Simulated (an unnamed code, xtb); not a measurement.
Worked example: C4H6F2 → C4H5F + HF

Species: C4H6F2 `C/C=C(\F)CF`, singlet; C4H5F `CC#CCF`, singlet; HF (hydrogen fluoride), singlet. 

Shapes, held fixed at every level: PBE0-D4/def2-TZVP. Flexible molecules stand in one conformer, not always the lowest. Programs: unnamed code, xtb 6.7.1. The zero-point and thermal change to 298 K, harmonic and unscaled (PBE0-D4/def2-TZVP), is -10.3 kJ/mol.

At CCSD(T)/CBS estimate; 1 Eh = 2625.50 kJ/mol:

| species | energy (Eh) |
| --- | --- |
| C4H6F2 | -355.373211 |
| C4H5F | -254.938007 |
| HF | -100.395703 |

Q: Work out ΔH(298 K) of the reaction at this level.

A: 
1. Products less reactants: (-254.938007) + (-100.395703) − [(-355.373211)] = 0.039501 Eh = +103.7 kJ/mol.
2. With the thermal change: +103.7 + (-10.3) = +93.4 kJ/mol.

Other levels give +92.1 (B2PLYP/def2-TZVPP) to +123.0 kJ/mol (r2SCAN0-D4/def2-TZVPP). No measured value is set beside it here. The CBS estimate extrapolates MP2 from def2-TZVPP and def2-QZVPP and adds CCSD(T) − MP2 in the triple-zeta set, cores frozen.

Hardware: 1 to 4 threads of various Arm Neoverse and Intel Xeon processors (where recorded). Some hosts were shared, and the unnamed code was a development build.
